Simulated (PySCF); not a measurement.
BF3, SMILES FB(F)F. Heavy atoms are numbered as in [B:1]([F:2])([F:3])[F:4].

The structure is a stationary point at B3LYP-D3(BJ)/def2-TZVP. The isomer is the one that the SMILES or the coordinates give; other isomers of the formula were not compared.

Method: PySCF with PBE/def2-TZVPD.

Atomic charges (e), one atom of each kind:

```json
[
 {"atom": "B1", "IAO": "0.90", "meta-Löwdin": "0.82"},
 {"atom": "F2", "IAO": "-0.30", "meta-Löwdin": "-0.27"}
]
```
